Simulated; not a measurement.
in.yaml

```yaml
crystal:
  periodic: [false, false, false]
  atoms:
    - {symbol: Ge, position_ang: [0.000000, 0.000000, 0.000000]}
    - {symbol: H, position_ang: [0.884324, 0.887199, 0.886047]}
    - {symbol: H, position_ang: [-0.887886, -0.884021, 0.885661]}
    - {symbol: H, position_ang: [-0.883825, 0.884513, -0.889224]}
    - {symbol: H, position_ang: [0.887387, -0.887691, -0.882484]}
basis:
  gaussian: {orbitals: 6-31G}
magnetization: {spin_polarized: false, initial_magnetization: 2}
correlation: {method: fic_mrcisd_q_relaxed, electrons: outside_noble_gas, active_space: {window: {electrons: 8, orbitals: 7}, states: [{multiplicity: 3, weights: [0.5, 0.5, 1, 1]}]}}
accuracy: high
```

```sh
$ dft run in.yaml --threads 1 --pin off --events-out ev --progress --plain --max-ram 2393MiB
```

Log:

```
673 factors; integrals over basis functions are off by at most 4.0e-9 eV
mean field evaluation 1: about -56515.7673 eV, gradient 1.2e1 eV
mean field evaluation 2: about -56515.8521 eV, gradient 1.2e1 eV
mean field evaluation 4: about -56516.9135 eV, gradient 1.9e0 eV
mean field evaluation 8: about -56517.0740 eV, gradient 9.0e-1 eV
mean field evaluation 16: about -56517.1230 eV, gradient 1.0e-2 eV
mean field evaluation 32: about -56517.1230 eV, gradient 2.3e-7 eV
mean field evaluation 64: about -56517.1230 eV, gradient 5.1e-6 eV
mean field evaluation 96: about -56516.8194 eV, gradient 1.7e-3 eV
mean field evaluation 128: about -56516.3736 eV, gradient 1.9e-4 eV
mean field evaluation 160: about -56516.4623 eV, gradient 8.5e-1 eV
...
contracted CI cycle 101: correlation -1.78044357 eV, -0.0654300945 hartree, residual 3.00e-6 eV
contracted CI cycle 102: correlation -1.78044357 eV, -0.0654300945 hartree, residual 1.27e-6 eV
contracted CI cycle 103: correlation -1.78044357 eV, -0.0654300945 hartree, residual 1.09e-6 eV
contracted CI cycle 104: correlation -1.78044357 eV, -0.0654300945 hartree, residual 8.66e-7 eV
contracted CI cycle 105: correlation -1.78044357 eV, -0.0654300945 hartree, residual 9.80e-7 eV
contracted CI cycle 106: correlation -1.78044357 eV, -0.0654300945 hartree, residual 1.82e-6 eV
contracted CI cycle 107: correlation -1.78044357 eV, -0.0654300945 hartree, residual 4.71e-6 eV
contracted CI cycle 108: correlation -1.78044357 eV, -0.0654300945 hartree, residual 9.98e-7 eV
contracted CI cycle 109: correlation -1.78044357 eV, -0.0654300945 hartree, residual 5.41e-7 eV
contracted CI cycle 110: correlation -1.78044357 eV, -0.0654300945 hartree, residual 3.12e-7 eV
state -56516.88949277 eV, -2076.9573803357 hartree; corrected -56518.80738241 eV, -2077.0278614801 hartree
WARN: part of the search for orbitals was left unfinished (see `second_try_failure`), so a lower minimum may have been missed
WARN: the results are in doubt because the search for orbitals is unfinished: gradient 1.4e-1 eV, tolerance 2.0e-6 eV
WARN: the results are in doubt because the orbitals' stability test didn't confirm a minimum
Total energy: -56519.63997148 eV, -2077.0584585641 hartree
In doubt: the search for orbitals is unfinished: gradient 1.4e-1 eV, tolerance 2.0e-6 eV
In doubt: the orbitals' stability test didn't confirm a minimum
```

The run gave no result to rely on (not converged).

Ran on 1 thread of AMD EPYC 7R43, shared host: 60 s wall, 0.16 GiB peak host memory.
